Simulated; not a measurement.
C₅H₅⁻. Charge -1, multiplicity 1. Geometry PBE-D4/def2-SVPD, basis def2-TZVPD.

Cartesian coordinates in Å:
```
C -0.2510 -0.0847 -1.1562
C 1.2002 -0.3126 0.9810
C -0.2058 0.3019 0.9116
C 0.7827 0.5516 -0.2185
C -1.1368 -0.3068 -0.1446
H -0.1930 -0.4474 -2.2002
H 1.2506 1.5312 -0.4335
H -0.5486 1.0770 1.6233
H 1.1598 -1.3948 0.7072
H -2.0580 -0.9155 -0.0701
```

| run | HOMO (eV) | LUMO (eV) |
| --- | --- | --- |
| A | 1.66 | 3.88 |
| B | 1.77 | 3.63 |
| C | 0.65 | 4.54 |
| D | 0.76 | 4.14 |
| E | 1.52 | 3.66 |

Another isomer (singlet) lies 4.25 eV lower at PBE0-D4/def2-TZVPD; other spin states weren't run for this one.

**Question.** The runs used B97M-V, PBE, PBE0, r2SCAN, r2SCAN0. Estimate which is which.

**Answer.** A r2SCAN (0 % exact exchange); B PBE (0 % exact exchange); C r2SCAN0 (25 % exact exchange); D PBE0 (25 % exact exchange); E B97M-V (0 % exact exchange). Exact exchange lowers occupied and raises empty levels; among semilocal functionals meta-GGAs tend to open the gap a little, and such runs are hard to tell apart. The gap grows from 1.86 eV (PBE) to 3.90 eV (r2SCAN0). The restricted singlet is unstable towards broken spin symmetry in Hartree–Fock (as tested in another run); at r2SCAN-D4/def2-TZVPD, PBE-D4/def2-TZVPD, r2SCAN0-D4/def2-TZVPD, PBE0-D4/def2-TZVPD and others this wasn't settled. At r2SCAN-D4/def2-TZVPD, PBE-D4/def2-TZVPD, r2SCAN0-D4/def2-TZVPD, PBE0-D4/def2-TZVPD and others the highest occupied level of the charge -1 singlet lies above zero (up to 1.77 eV). The electron is either unbound and held by the finite basis, or the level is raised by self-interaction error.

Wall-clock times with 10 atoms in the input: PBE-D4/def2-TZVPD single point, 6.5 s; PBE0-D4/def2-TZVPD single point, 8 s; r2SCAN-D4/def2-TZVPD single point, 8.1 s; r2SCAN0-D4/def2-TZVPD single point, 9 s; B97M-V/def2-TZVPD single point, 14 s. They ran on 4 threads of Intel Xeon at 2.5 GHz. Launch command: `dft run in.yaml --threads 4 --pin off --events-out ev --progress --plain --max-ram 3916MiB`. This isn't a like-for-like benchmark. The hosts were shared, so the times are rough. The program was a development build.
